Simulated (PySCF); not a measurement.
# CCSD(T)/6-31G run of NH3 (SMILES N)

What is the vertical singlet–triplet gap of NH3 at CCSD(T)/6-31G? Input form: a Python script.

The results are computed with PySCF 2.14.0.

4 further runs of the same task are left out: 4 set aside as unsound or not needed.

## Step 1: The system as given

NH3 has 4 atoms, charge 0, and is taken as a singlet. SMILES: `N`. Geometry: relaxed at GFN2-xTB.

Bond lengths: N1–H2 1.013 Å, N1–H3 1.013 Å, N1–H4 1.013 Å. Angles: H2–N1–H3 107.7°, H2–N1–H4 107.7°, H3–N1–H4 107.7°.

## Step 2: The energy at CCSD(T)/6-31G

The input, geometry.xyz:

```xyz
4

N     -0.068160     0.242830     0.108060
H      0.491930    -0.300470     0.753380
H     -0.891960    -0.300620    -0.118350
H      0.468190     0.358250    -0.743090
```

The input, run.py:

```python
from pyscf import gto, scf, cc

molecule = gto.M(
    atom='geometry.xyz',
    max_memory=1860,
    spin=0,
    verbose=3,
    basis='6-31g',
)

mf = scf.RHF(molecule)
mf.conv_tol = 1e-10
mf.kernel()
if not mf.converged:
    mf = mf.newton().run(mf.mo_coeff, mf.mo_occ)

mycc = cc.CCSD(mf, frozen=1)
mycc.kernel()
e_t = mycc.ccsd_t()
etot = mycc.e_tot + e_t
print('E(%s) = %.9f' % ('CCSD(T)', etot))
```

Command:

```sh
$ OMP_NUM_THREADS=1 python run.py
```

The program printed:

```text
converged SCF energy = -56.1618816900624
E(CCSD) = -56.29041855653009  E_corr = -0.1285368664676528
CCSD(T) correction = -0.00141218238121362
E(CCSD(T)) = -56.291830739
```

It took 0.6 s on 1 thread of Arm Neoverse V2, shared host; peak memory 0.1 GiB.

## Step 3: The triplet at the same level

The input, calc.py:

```python
from pyscf import gto, cc

molecule = gto.M(
    atom='''
N   -0.068160   0.242830   0.108060
H    0.491930  -0.300470   0.753380
H   -0.891960  -0.300620  -0.118350
H    0.468190   0.358250  -0.743090
''',
    spin=2,
    verbose=3,
    charge=0,
    max_memory=1860,
    basis='6-31g',
)

mf = molecule.UHF()
mf.conv_tol = 1e-10
mf.kernel()
if not mf.converged:
    mf = mf.newton().run(mf.mo_coeff, mf.mo_occ)

mycc = cc.CCSD(mf, frozen=1)
mycc.kernel()
e_t = mycc.ccsd_t()
energy = mycc.e_tot + e_t
print('Final energy', energy)
```

Command:

```sh
$ OMP_NUM_THREADS=1 python calc.py
```

The program printed:

```text
WARN: HOMO 0.148451444739367 >= LUMO -0.319473996974374

converged SCF energy = -55.9128464059767  <S^2> = 2.0023541  2S+1 = 3.001569
E(UCCSD) = -56.02615498475471  E_corr = -0.1133085787780263
UCCSD(T) correction = -0.00145906006182201
Final energy -56.02761404481653
```

It took 0.74 s on 1 thread of Arm Neoverse V2, shared host; peak memory 0.12 GiB.

## Step 4: What came out

Level: CCSD(T)/6-31G, 1 core orbital frozen.

```
                                                           quantity         value
                                              singlet: total energy  -56.29183 Eh
                      singlet: dipole moment (Hartree–Fock density)        2.26 D
                       singlet: HOMO energy (Hartree–Fock orbitals)     -11.22 eV
                       singlet: LUMO energy (Hartree–Fock orbitals)       5.88 eV
                     singlet: HOMO–LUMO gap (Hartree–Fock orbitals)      17.10 eV
                singlet: correlation energy (1 core orbital frozen)    -129.9 mEh
                                            singlet: (T) correction     -1.41 mEh
                                             singlet: T1 diagnostic         0.006
                                              triplet: total energy  -56.02761 Eh
                      triplet: dipole moment (Hartree–Fock density)        0.25 D
triplet: HOMO energy (Hartree–Fock orbitals) (highest over α and β)      -2.53 eV
 triplet: LUMO energy (Hartree–Fock orbitals) (lowest over α and β)       0.63 eV
                triplet: correlation energy (1 core orbital frozen)    -114.8 mEh
                                            triplet: (T) correction     -1.46 mEh
                         triplet: ⟨S²⟩ of the reference determinant         2.002
                                             triplet: T1 diagnostic         0.006
                   vertical energy of the triplet above the singlet      7.190 eV
```

**Reading.** At this shape the triplet lies 7.19 eV (694 kJ/mol) above the singlet. The triples (singlet) make up 1.1 % of the correlation energy. The triples (triplet) make up 1.3 % of the correlation energy.
